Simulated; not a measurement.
A nudged elastic band was laid between two geometries of BH₄NO (7 atoms, charge 0, multiplicity 1).

The calculation used RKS CAM-B3LYP-D4/def2-SVP.

```yaml
movable_images: 9
climbing_image: yes
spring: 5.0 eV/Å²
optimiser: quadratic models (default)
start_path: through a guess of the saddle point
force_threshold: 0.05 eV/Å
iteration_limit: 60
end_points: relaxed
```

First end point:

```xyz
7
Properties=species:S:1:pos:R:3
B 0.089 -0.243 0.098
H 0.018 -0.611 1.252
O 1.294 -0.079 -0.525
H 2.040 -0.284 0.043
N -1.086 0.019 -0.613
H -2.006 -0.082 -0.211
H -1.077 0.328 -1.577
```

Last end point:

```xyz
7
Properties=species:S:1:pos:R:3
B -1.608 -1.527 -0.510
H 1.377 0.023 1.119
O 1.332 0.357 0.213
H 1.894 -0.243 -0.296
N -1.331 -0.202 -0.656
H -1.991 0.481 -1.018
H -0.400 0.158 -0.383
```

(1) Which bonds break or form, and what moves?

(2) What energy profile does the band end with?

(3) What is the geometry of the highest image?

Answers

(1) Bonds broken: B1–H2, B1–O3. Bonds formed: H2–O3. BH4NO becomes BH2N + H2O.

(2) The forces met the threshold. The highest image is number 4 of 0 to 10, 110.3 kcal/mol above the first end and 7.8 kcal/mol above the last; the last end lies 102.5 kcal/mol above the first. Neighbouring images differ by up to 2.2 eV, so the band resolves the path poorly. A vibrational analysis at the climbing image gives one clearly imaginary mode, 1099i cm⁻¹: a first-order saddle point. The orbitals stay closed-shell, which can raise the energy where a bond breaks towards radicals; this wasn't checked here.

| image | path coordinate (Å) | energy (kcal/mol) | B1–H2 (Å) | B1–O3 (Å) | H2–O3 (Å) |
| --- | --- | --- | --- | --- | --- |
| 0 | 0.00 | 0.0 | 1.21 | 1.37 | 2.25 |
| 1 | 0.48 | 4.3 | 1.21 | 1.37 | 2.22 |
| 2 | 0.96 | 21.1 | 1.21 | 1.39 | 2.01 |
| 3 | 1.44 | 71.7 | 1.24 | 1.48 | 1.58 |
| 4 | 1.92 | 110.3 | 1.47 | 1.70 | 1.11 |
| 5 | 2.38 | 105.1 | 1.94 | 2.10 | 0.98 |
| 6 | 2.85 | 103.4 | 2.24 | 2.48 | 0.97 |
| 7 | 3.31 | 103.2 | 2.60 | 2.67 | 0.97 |
| 8 | 3.77 | 103.0 | 2.92 | 2.97 | 0.97 |
| 9 | 4.24 | 102.7 | 3.30 | 3.28 | 0.97 |
| 10 | 4.70 | 102.5 | 3.74 | 3.57 | 0.97 |

(3) 
```xyz
7
Properties=species:S:1:pos:R:3:forces:R:3
B -0.383 -0.351 0.446 0.00 0.00 0.00
H 0.932 -0.196 1.090 0.00 0.00 0.00
O 1.194 0.185 0.084 0.00 0.00 0.00
H 1.645 -0.576 -0.325 0.00 0.00 0.00
N -1.160 -0.093 -0.662 0.01 0.00 0.00
H -2.150 -0.303 -0.678 0.00 0.00 0.00
H -0.806 0.382 -1.489 0.00 0.00 0.00
```

Time of the run: 5.2 min on 1 thread of Arm Neoverse V1 (shared host), peak memory 0.12 GiB.
